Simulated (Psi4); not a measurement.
C3H6Cl, charge -1, singlet, at the geometry of the source list (a gas-phase anion, which may not be bound at this level); CCSD(T)/STO-3G in Psi4.

The Psi4 input:
```
memory 2 GB

molecule {
-1 1
  C     0.04979000   -0.68414400    0.00000000
  C     1.52274800   -0.28696800    0.00000000
  C    -0.84283900    0.54112100    0.00000000
  H    -0.17910800   -1.29391700    0.87920100
  H    -0.17910800   -1.29391700   -0.87920100
  Cl   -2.57564900    0.09794300    0.00000000
  H     1.77204300    0.30590400   -0.88473000
  H     1.77204300    0.30590400    0.88473000
  H    -0.66995800    1.15403600    0.88646000
  H    -0.66995800    1.15403600   -0.88646000
}

set basis sto-3g
set freeze_core true
set mp2_type conv
set scf_type pk
set puream true
set d_convergence 1e-8

energy('ccsd(t)')
print_variables()
```

Problem. Predict the main parts of the log of this Psi4 run.

Solution. 
```
   => Loading Basis Set <=

    Name: STO-3G
    Role: ORBITAL
    Keyword: BASIS

         ---------------------------------------------------------
                                   SCF
               by Justin Turney, Rob Parrish, Andy Simmonett
                          and Daniel G. A. Smith
                              RHF Reference
         ---------------------------------------------------------

  ==> Geometry <==

    Molecular point group: cs
    Full point group: Cs

    Geometry (in Angstrom), charge = -1, multiplicity = 1:

       Center              X                  Y                   Z               Mass
    ------------   -----------------  -----------------  -----------------  -----------------
         C            1.081405601288    -0.665962103054     0.000000000000    12.000000000000
         C            2.554363601288    -0.268786103054     0.000000000000    12.000000000000
         C            0.188776601288     0.559302896946     0.000000000000    12.000000000000
         H            0.852507601288    -1.275735103054     0.879201000000     1.007825032230
         H            0.852507601288    -1.275735103054    -0.879201000000     1.007825032230
         CL          -1.544033398712     0.116124896946     0.000000000000    34.968852682000
         H            2.803658601288     0.324085896946    -0.884730000000     1.007825032230
         H            2.803658601288     0.324085896946     0.884730000000     1.007825032230
         H            0.361657601288     1.172217896946     0.886460000000     1.007825032230
         H            0.361657601288     1.172217896946    -0.886460000000     1.007825032230

  Running in cs symmetry.

  Rotational constants: A =      0.89440  B =      0.08388  C =      0.08013 [cm^-1]
  Rotational constants: A =  26813.31879  B =   2514.75397  C =   2402.28670 [MHz]
  Nuclear repulsion =  150.483161627744892

  Charge       = -1
  Multiplicity = 1
  Electrons    = 42
  Nalpha       = 21
  Nbeta        = 21

  ==> Algorithm <==

  SCF Algorithm Type is PK.
  DIIS enabled.
  MOM disabled.
  Fractional occupation disabled.
  Guess Type is SAD.
  Energy threshold   = 1.00e-08
  Density threshold  = 1.00e-08
  Integral threshold = 1.00e-12

  ==> Primary Basis <==

  Basis Set: STO-3G
    Blend: STO-3G
    Number of shells: 20
    Number of basis functions: 30
    Number of Cartesian functions: 30
    Spherical Harmonics?: true
    Max angular momentum: 1

  ==> Integral Setup <==

  Using in-core PK algorithm.
   Calculation information:
      Number of atoms:                  10
      Number of AO shells:              20
      Number of primitives:             60
      Number of atomic orbitals:        30
      Number of basis functions:        30

      Integral cutoff                 1.00e-12
      Number of threads:                 1

  Performing in-core PK
  Using 216690 doubles for integral storage.
  We computed 20363 shell quartets total.
  Whereas there are 22155 unique shell quartets.

  ==> DiskJK: Disk-Based J/K Matrices <==

    J tasked:                  Yes
    K tasked:                  Yes
    wK tasked:                  No
    Schwarz Cutoff:          1E-12

  Minimum eigenvalue in the overlap matrix is 2.0234818558E-01.
  Reciprocal condition number of the overlap matrix is 8.6057228464E-02.
    Using symmetric orthogonalization.

  ==> Pre-Iterations <==

  SCF Guess: Superposition of Atomic Densities via on-the-fly atomic UHF (no occupation information).

   -------------------------
    Irrep   Nso     Nmo
   -------------------------
     A'        22      22
     A"         8       8
   -------------------------
    Total      30      30
   -------------------------

  ==> Iterations <==

                        Total Energy        Delta E     RMS |[F,P]|

   @RHF iter SAD:  -567.25927462819516   -5.67259e+02   0.00000e+00
   @RHF iter   1:  -569.94488475937260   -2.68561e+00   1.45006e-02 ADIIS/DIIS
[...]
  @RHF Final Energy:  -570.02964844190387
    Total Energy =                       -570.0296484419038734
[...]
     5        -0.197162019983086    3.299e-03    0.012952    0.063680    0.063680    0.133072
     6        -0.197125772414322    1.322e-03    0.013381    0.065936    0.065936    0.133322
     7        -0.197111732724005    4.242e-04    0.013494    0.066531    0.066531    0.133351
     8        -0.197110928078109    1.282e-04    0.013505    0.066591    0.066591    0.133348
     9        -0.197111908810562    3.659e-05    0.013507    0.066600    0.066600    0.133350
    10        -0.197112036647193    1.474e-05    0.013507    0.066605    0.066605    0.133351
    11        -0.197112067688864    5.457e-06    0.013507    0.066602    0.066602    0.133351
    12        -0.197112079911017    1.660e-06    0.013507    0.066603    0.066603    0.133351
    13        -0.197112084597187    7.726e-07    0.013507    0.066602    0.066602    0.133351
    14        -0.197112100467650    2.821e-07    0.013507    0.066602    0.066602    0.133351
    15        -0.197112107589102    9.333e-08    0.013507    0.066602    0.066602    0.133351

    Iterations converged.

    Largest TIA Amplitudes:
              8   0        -0.0596939368
              5   0        -0.0195516564
              8   2         0.0142623996
              8   1         0.0095871466
              4   0        -0.0095158533
              8   3        -0.0067531193
              7   5        -0.0064545416
              8   5        -0.0056309307
              7   4        -0.0055405348
              6   2         0.0053604055

    Largest TIjAb Amplitudes:
      5   5   0   0        -0.0589937585
     12  12   8   8        -0.0469240688
      9   9   6   6        -0.0391754969
      7   7   4   4        -0.0322519211
      4   5   0   0        -0.0317134428
      5   4   0   0        -0.0317134428
      7   7   5   5        -0.0316168616
     10  10   7   7        -0.0315284154
      8   8   0   0        -0.0285155889
      4   4   0   0        -0.0277146825

    SCF energy       (wfn)                    = -570.029648441903873
    Reference energy (file100)                = -570.029648441904328

    Opposite-spin MP2 correlation energy      =   -0.132123238180456
    Same-spin MP2 correlation energy          =   -0.016674143198385
    Singles MP2 correlation energy            =   -0.000000000000000
    MP2 correlation energy                    =   -0.148797381378842
      * MP2 total energy                      = -570.178445823283141

    Opposite-spin CCSD correlation energy     =   -0.181893251626450
    Same-spin CCSD correlation energy         =   -0.015218855962652
    Singles CCSD correlation energy           =    0.000000000000000
    CCSD correlation energy                   =   -0.197112107589102
      * CCSD total energy                     = -570.226760549493406

            **************************
            *                        *
            *        CCTRIPLES       *
            *                        *
            **************************

    Wave function   =    CCSD_T
    Reference wfn   =      RHF

    Nuclear Rep. energy (wfn)                =  150.483161627744892
    SCF energy          (wfn)                = -570.029648441903873
    Reference energy    (file100)            = -570.029648441904328
    CCSD energy         (file100)            =   -0.197112107589102
    Total CCSD energy   (file100)            = -570.226760549493406

    Number of ijk index combinations:              455
    Approx. words needed per explicit thread:             864
    Number of threads for explicit ijk threading:    1

    MKL num_threads set to 1 for explicit threading.

    (T) energy                                =   -0.002285162642955
      * CCSD(T) total energy                  = -570.229045712136440

  Variable Map:
  ----------------------------------------------------------------------------
[...]
  Array Variable Map:
  ----------------------------------------------------------------------------
[...]
[...]
```
